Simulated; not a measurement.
Input file:

```yaml
crystal:
  periodic: [false, false, false]
  atoms:
    - {symbol: In, position_ang: [0.000000, 0.000000, 0.000000]}
    - {symbol: O, position_ang: [0.000000, 0.000000, -1.862345]}
    - {symbol: O, position_ang: [0.000000, 0.000000, 1.862345]}
basis:
  gaussian: {orbitals: def2-SVP}
magnetization: {spin_polarized: false, initial_magnetization: 1}
correlation: {method: sc_nevpt2, electrons: valence, active_space: {window: {electrons: 3, orbitals: 3}, states: [{multiplicity: 2, irrep: Sigma, weights: [1]}]}}
```

```sh
$ dft run in.yaml --threads 1 --pin off --events-out ev --progress --plain --max-ram 2393MiB
```

Question: One thing in this input was set wrong on purpose, beside settings that are merely unusual. What is the gravest fault, and what does the program do?

Answer: Irrep not in the group. How the run ends: stopped by an error.
```
1050 factors; integrals over basis functions are off by at most 2.0e-7 eV
mean field evaluation 1: about -9209.2235 eV, gradient 4.2e1 eV
mean field evaluation 2: about -9209.2903 eV, gradient 4.2e1 eV
mean field evaluation 4: about -9213.4999 eV, gradient 1.8e0 eV
mean field evaluation 8: about -9213.5444 eV, gradient 2.9e-1 eV
mean field evaluation 16: about -9213.5457 eV, gradient 3.4e-3 eV
mean field evaluation 32: about -9213.5461 eV, gradient 1.7e-1 eV
mean field evaluation 64: about -9212.9039 eV, gradient 7.9e0 eV
mean field evaluation 96: about -9214.1268 eV, gradient 1.4e0 eV
mean field evaluation 128: about -9213.9377 eV, gradient 4.1e-1 eV
mean field evaluation 160: about -9214.0485 eV, gradient 9.6e-1 eV
mean field -9215.22017566 eV, -338.6530951549 hartree, gradient 1.4e-6 eV, S^2 0.750000; 15 other end points of the search recorded, 0 dependent functions left out
mean field evaluation 192: about -9213.4159 eV, gradient 9.4e-1 eV
reference -9213.54568700 eV, -338.5915588317 hartree; 19, 18 occupied and 35, 36 virtual orbitals, 1050 factors
Error: the irrep Sigma is not accepted for these orbitals, which take Ag, B3u, B2u, B1g, B1u, B2g, B3g, Au, or 1 to 8
```

Run time: the calculation behind this (3 atoms in its input) lasted 4.3 s of wall time on one thread of Arm Neoverse V2. The host was shared, and the program was a development build.
